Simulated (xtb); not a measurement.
# One shape, several levels: C2H6Si (SMILES C=C[SiH3])

We compute a comparison of 3 runs (GFN2-xTB, GFN0-xTB, GFN1-xTB) of C2H6Si. 

The calculation is run with xtb 6.7.1.

2 further runs of the same task are left out: 2 set aside as unsound or not needed.

### 1 Starting point

The species is C2H6Si (9 atoms), meant as a singlet with charge 0. SMILES: `C=C[SiH3]`. The Si3–H8 distance was set to 1.933 Å, away from the relaxed value.

Bond lengths: C1–C2 1.330 Å, C2–Si3 1.859 Å, C1–H4 1.087 Å, C1–H5 1.087 Å, C2–H6 1.089 Å, Si3–H7 1.488 Å, Si3–H9 1.488 Å. Angles: C1–C2–Si3 123.1°, C1–C2–H6 118.1°, Si3–C2–H6 118.8°, C2–C1–H4 121.7°, C2–C1–H5 122.2°, C2–Si3–H7 110.8°, C2–Si3–H9 110.8°, H4–C1–H5 116.1°, H7–Si3–H9 107.5°. A long bond or contact: Si3–H8 1.933 Å.

### 2 Energy and forces at GFN2-xTB (run 1)

struc.xyz

```xyz
9
start
C     -0.61254500     1.18230500    -0.74609500
C      0.02985500     1.02460500     0.40780500
Si     0.66175500    -0.61989500     1.00230500
H     -0.80454500     0.34510500    -1.41169500
H     -0.97554500     2.15070500    -1.07929500
H      0.19055500     1.90410500     1.02980500
H      2.13695500    -0.58179500     1.19600500
H      0.22340000    -1.97240000    -0.30730000
H      0.04795500    -0.98219500     2.30890500
```

On the command line:

```
$ xtb struc.xyz --grad -u 0 --gfn2 > struc.out 2> xtb.err
```

Output:

```text
* xtb version 6.7.1
[...]
          :  # basis functions                  24          :
[...]
          :  # electrons                        18          :
[...]
          :  Hamiltonian                  GFN2-xTB          :
[...]
          :  net charge                          0          :
          :  unpaired electrons                  0          :
[...]
   *** convergence criteria satisfied after 13 iterations ***
[...]
         ::                     SUMMARY                     ::
         :::::::::::::::::::::::::::::::::::::::::::::::::::::
         :: total energy              -8.989047701526 Eh    ::
         :: gradient norm              0.067941352378 Eh/a0 ::
         :: HOMO-LUMO gap              4.171474231180 eV    ::
         ::.................................................::
         :: SCC energy                -9.120746597839 Eh    ::
         :: -> isotropic ES            0.014399554320 Eh    ::
         :: -> anisotropic ES          0.003016717611 Eh    ::
         :: -> anisotropic XC          0.010800247900 Eh    ::
         :: -> dispersion             -0.005667766739 Eh    ::
         :: repulsion energy           0.131698896312 Eh    ::
         :: add. restraining           0.000000000000 Eh    ::
         :: total charge              -0.000000000000 e     ::
         :::::::::::::::::::::::::::::::::::::::::::::::::::::
[...]
         9        2.0000           -0.3916748             -10.6580 (HOMO)
        10                         -0.2383760              -6.4865 (LUMO)
[...]
     #   Z          covCN         q      C6AA      α(0)
     1   6 C        2.856    -0.073    29.824     8.951
     2   6 C        2.785    -0.126    31.198     9.149
     3  14 Si       2.953     0.475   171.658    28.656
     4   1 H        0.925     0.039     2.466     2.456
     5   1 H        0.925     0.034     2.529     2.487
     6   1 H        0.925     0.029     2.597     2.520
     7   1 H        0.911    -0.088     5.160     3.553
     8   1 H        0.227    -0.202    26.515     9.385
     9   1 H        0.911    -0.088     5.161     3.554
[...]
molecular dipole:
                 x           y           z       tot (Debye)
 q only:        0.113       0.316       0.325
   full:        0.044       0.543       0.278       1.555
molecular quadrupole (traceless):
[...]
          | TOTAL ENERGY               -8.989047701526 Eh   |
          | GRADIENT NORM               0.067941352378 Eh/α |
          | HOMO-LUMO GAP               4.171474231180 eV   |
           -------------------------------------------------
[...]
```

Standard error:

```text
normal termination of xtb
```

Wall time 0.034 s (1 thread of Intel Xeon Platinum 8559C (Emerald Rapids), shared host).

### 3 Energy and gradient at GFN0-xTB (run 2)

start.xyz

```xyz
9
C2H6Si
C     -0.61254     1.18230    -0.74610
C      0.02986     1.02460     0.40780
Si     0.66176    -0.61990     1.00230
H     -0.80454     0.34510    -1.41170
H     -0.97554     2.15070    -1.07929
H      0.19056     1.90410     1.02981
H      2.13696    -0.58179     1.19600
H      0.22340    -1.97240    -0.30730
H      0.04796    -0.98220     2.30891
```

On the command line:

```
$ xtb start.xyz --grad --gfn 0 --uhf 0 > xtb.out 2> xtb.err
```

Output:

```text
* xtb version 6.7.1
[...]
          :  # basis functions                  30          :
[...]
          :  # electrons                        18          :
[...]
 Zeroth order Hamiltonian       ...        0 min,  0.000 sec ( 10.339%)
[...]
         ::                     SUMMARY                     ::
         :::::::::::::::::::::::::::::::::::::::::::::::::::::
         :: total energy              -9.350604179262 Eh    ::
         :: gradient norm              0.050323285772 Eh/a0 ::
         :: HOMO-LUMO gap              4.284212129241 eV    ::
         ::.................................................::
         :: H0 energy                 -9.438026018632 Eh    ::
         :: repulsion energy           0.138886627287 Eh    ::
         :: electrostat energy        -0.049405816305 Eh    ::
         :: -> Gsolv                   0.000000000000 Eh    ::
         ::    -> Gsasa                0.000000000000 Eh    ::
         ::    -> Gshift               0.000000000000 Eh    ::
         :: dispersion energy         -0.002058971612 Eh    ::
         :: short-range corr.          0.000000000000 Eh    ::
         :: add. restraining           0.000000000000 Eh    ::
         :: total charge              -0.000000000000 e     ::
         :::::::::::::::::::::::::::::::::::::::::::::::::::::
[...]
         9        2.0000           -0.4405075             -11.9868 (HOMO)
        10                         -0.2830656              -7.7026 (LUMO)
[...]
     #   Z          covCN         q      C6AA      α(0)
     1   6 C        2.856    -0.256    36.854     9.919
     2   6 C        2.785    -0.355    40.271    10.361
     3  14 Si       2.953     0.500   195.800    29.850
     4   1 H        0.925     0.123     1.591     1.972
     5   1 H        0.925     0.130     1.538     1.939
     6   1 H        0.925     0.148     1.403     1.852
     7   1 H        0.911    -0.107     5.810     3.770
     8   1 H        0.227    -0.076    11.616     6.212
     9   1 H        0.911    -0.107     5.811     3.771
[...]
          | TOTAL ENERGY               -9.350604179262 Eh   |
          | GRADIENT NORM               0.050323285772 Eh/α |
          | HOMO-LUMO GAP               4.284212129241 eV   |
           -------------------------------------------------
[...]
```

Standard error:

```text
normal termination of xtb
```

Run time: 0.034 s. Hardware: 1 thread of Intel Xeon Platinum 8559C (Emerald Rapids), shared host.

### 4 Energy and forces at GFN1-xTB (run 3)

xtb.inp

```
$chrg 0
$spin 0
$end
```

struc.xyz

```xyz
9

C     -0.612545     1.182305    -0.746095
C      0.029855     1.024605     0.407805
Si     0.661755    -0.619895     1.002305
H     -0.804545     0.345105    -1.411695
H     -0.975545     2.150705    -1.079295
H      0.190555     1.904105     1.029805
H      2.136955    -0.581795     1.196005
H      0.223400    -1.972400    -0.307300
H      0.047955    -0.982195     2.308905
```

On the command line:

```
$ xtb --gfn 1 --input xtb.inp --grad -- struc.xyz | tee xtb.out
```

Output:

```text
* xtb version 6.7.1
[...]
          :  # basis functions                  30          :
[...]
          :  # electrons                        18          :
[...]
          :  Hamiltonian                  GFN1-xTB          :
[...]
          :  net charge                          0          :
          :  unpaired electrons                  0          :
[...]
   *** convergence criteria satisfied after 10 iterations ***
[...]
         ::                     SUMMARY                     ::
         :::::::::::::::::::::::::::::::::::::::::::::::::::::
         :: total energy              -9.240902462579 Eh    ::
         :: gradient norm              0.080300633148 Eh/a0 ::
         :: HOMO-LUMO gap              4.370546270398 eV    ::
         ::.................................................::
         :: SCC energy                -9.365823877327 Eh    ::
         :: -> electrostatic           0.004352636951 Eh    ::
         :: repulsion energy           0.127625279107 Eh    ::
         :: dispersion energy         -0.002703864359 Eh    ::
         :: halogen bond corr.         0.000000000000 Eh    ::
         :: add. restraining           0.000000000000 Eh    ::
         :: total charge               0.000000000000 e     ::
         :::::::::::::::::::::::::::::::::::::::::::::::::::::
[...]
         9        2.0000           -0.4393366             -11.9550 (HOMO)
        10                         -0.2787219              -7.5844 (LUMO)
[...]
     #   Z sym  total        # sym  WBO       # sym  WBO       # sym  WBO
 ---------------------------------------------------------------------------
     1   6 C    3.992 --     2 C    1.886     5 H    0.977     4 H    0.973
                             3 Si   0.143
     2   6 C    3.963 --     1 C    1.886     3 Si   1.068     6 H    0.940
     3  14 Si   4.014 --     2 C    1.068     9 H    0.922     7 H    0.922
                             8 H    0.896     1 C    0.143
     4   1 H    1.010 --     1 C    0.973
     5   1 H    1.008 --     1 C    0.977
     6   1 H    1.003 --     2 C    0.940
     7   1 H    0.995 --     3 Si   0.922
     8   1 H    0.979 --     3 Si   0.896
     9   1 H    0.995 --     3 Si   0.922
 ---------------------------------------------------------------------------
[...]
          | TOTAL ENERGY               -9.240902462579 Eh   |
          | GRADIENT NORM               0.080300633148 Eh/α |
          | HOMO-LUMO GAP               4.370546270398 eV   |
           -------------------------------------------------
[...]
```

Standard error:

```text
normal termination of xtb
```

It took 0.034 s on 1 thread of Intel Xeon Platinum 8559C (Emerald Rapids), shared host.

### 5 The series

| run | level | energy (Eh) | dipole moment (D) | HOMO energy (eV) | LUMO energy (eV) | wall time |
| --- | --- | --- | --- | --- | --- | --- |
| 1 | GFN2-xTB | -8.989048 | 1.55 | -10.66 | -6.49 | 0.034 s |
| 2 | GFN0-xTB | -9.350604 | 2.81 | -11.99 | -7.70 | 0.034 s |
| 3 | GFN1-xTB | -9.240902 | 1.76 | -11.96 | -7.58 | 0.034 s |

### 6 Outcome

| quantity | value |
| --- | --- |
| run 3: total energy | -9.24090 Eh |
| run 3: dipole moment | 1.76 D |
| run 3: HOMO energy | -11.96 eV |
| run 3: LUMO energy | -7.58 eV |
| run 3: HOMO–LUMO gap | 4.37 eV |
| run 3: dispersion energy | -7.10 kJ/mol |
| run 3: largest force on an atom | 3.100 eV/Å |

In words: The dipole moment (its size) runs from 1.55 D (GFN2-xTB) to 2.81 D (GFN0-xTB). The HOMO–LUMO gap runs from 4.17 eV (GFN2-xTB) to 4.37 eV (GFN1-xTB). Force-field and semi-empirical energies have zeros of their own, so their totals don't compare. All runs together took 0.1 s, the longest 0.034 s.
